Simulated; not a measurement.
Match the barriers

Saddle point of C₃H₇F, singlet (C₃H₆ (C=CC) + HF → C₃H₆ (C=CC) + HF; bonds formed: H1–F7, C5–H6; bonds broken: H1–C2, H6–F7), PBE0-D4/def2-TZVP structure:

H1  (0.333, 0.708, 0.999)
C2  (1.176, 0.469, 0.070)
C3  (0.375, -0.626, -0.288)
H4  (0.693, -1.611, 0.053)
C5  (-0.968, -0.478, -0.666)
H6  (-1.173, 0.043, 0.482)
F7  (-0.901, 0.830, 1.557)
H8  (2.179, 0.273, 0.433)
H9  (1.060, 1.387, -0.503)
H10  (-1.550, -1.373, -0.848)
H11  (-1.225, 0.379, -1.288)
(Å)

Computed with an electronic-structure code (basis: def2-TZVPP, with def2-QZVPP for the basis limit); correlated methods freeze the cores. B3LYP uses VWN-RPA correlation. Extrapolation: Hartree–Fock as exp(−7.88 √X), correlation as X^−2.97. Four methods, as single points on the PBE0-D4 structures, gave these electronic barriers from the start structure: 44.72, 49.70, 56.93, 71.29 kcal/mol.

(1) The methods were, in alphabetical order, B3LYP-D4, BHLYP-D4, BLYP-D4, HF. Which gave which? (A judgement: the text doesn't fix the answer.)

No T1 diagnostic of these runs exceeds 0.020.

Answers

(1) The calculation gives: BLYP-D4 44.72; B3LYP-D4 49.70; BHLYP-D4 56.93; HF 71.29 kcal/mol. For comparison, CCSD(T) at an estimated basis limit (MP2 extrapolated from triple and quadruple zeta, plus CCSD(T) − MP2 in triple zeta) gives 55.83 kcal/mol.

For scale, one of the runs: CCSD(T)/def2-TZVPP, 222 basis functions, launched by `dft run in.yaml --threads 4 --pin off --events-out ev --progress --plain --max-ram 9574MiB`. The run took 81 s on 4 CPU threads of an Arm Neoverse V1 (shared host), with 3.8 GiB of host memory at its peak.
